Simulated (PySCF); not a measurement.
Species: methylamine, CH5N.
Geometry (GFN2-xTB, normal-mode sample at 300 K, Å), atoms numbered from 1 in this order:
```
atom  x, y, z in Å
C1    -0.5505    0.0136    0.0503
N2     0.7914    0.0258   -0.3870
H3    -0.7331   -0.1606    1.0750
H4    -1.0556    1.0292   -0.0773
H5    -0.9790   -0.7611   -0.5711
H6     1.2362   -0.8486   -0.2580
H7     1.2794    0.8893   -0.1084
```

The calculation used TDDFT wB97X-D/def2-SVPD, vertical, gas phase, core orbitals frozen in the response in PySCF 2.14.0, density-fitted response routines. This is a thermally displaced structure (GFN2-xTB, normal-mode sample at 300 K), isolated molecule.

Transition dipole moments from the ground state, in atomic units and in the frame of the coordinates above (overall signs are arbitrary), for the states with f of 0.002 or more among the lowest 4:

| state | E (eV) | μx | μy | μz |
| --- | --- | --- | --- | --- |
| S1 | 6.082 | -0.071 | -0.025 | -0.242 |
| S2 | 7.450 | -0.112 | 0.086 | -0.460 |
| S3 | 7.775 | -0.026 | 0.263 | 0.073 |
| S4 | 8.715 | 0.492 | 0.055 | -0.251 |

Problem. Work out the oscillator strengths.

Solution. f = (2/3) ΔE |μ|² with ΔE in hartree (27.2114 eV).

```csv
state,|μ|² (au),|μ| (D),f
S1,0.064,0.64,0.010
S2,0.231,1.22,0.042
S3,0.075,0.70,0.014
S4,0.309,1.41,0.066
```

Problem. What angle do the transition dipoles of S2 and S3 make?

Solution. |cos θ| = |μa·μb| / (|μa| |μb|) = 0.06, so θ ≈ 86° (taken between 0 and 90°, since the signs are arbitrary).

Problem. How is the summed strength of these states shared among x, y and z?

Solution. (2/3) Σ ΔE μα² gives 0.055 for x, 0.015 for y and 0.062 for z, 0.132 in all.

Problem. What peak molar absorption coefficient would the strongest computed level give as a lone Gaussian band 0.4 eV wide at half height?

Solution. ε(max) = 2.175×10⁸ f / FWHM, with the width in cm⁻¹. S4: 2.175×10⁸ × 0.0659 / 3226 ≈ 4400 L mol⁻¹ cm⁻¹.

Without π bonds the low states may be Rydberg-like; a valence basis with one diffuse set may place them up to an eV too high.

The TDDFT wB97X-D/def2-SVPD run behind this (7 atoms in its input) took 2.2 s (wall time) on one thread (processor not recorded).
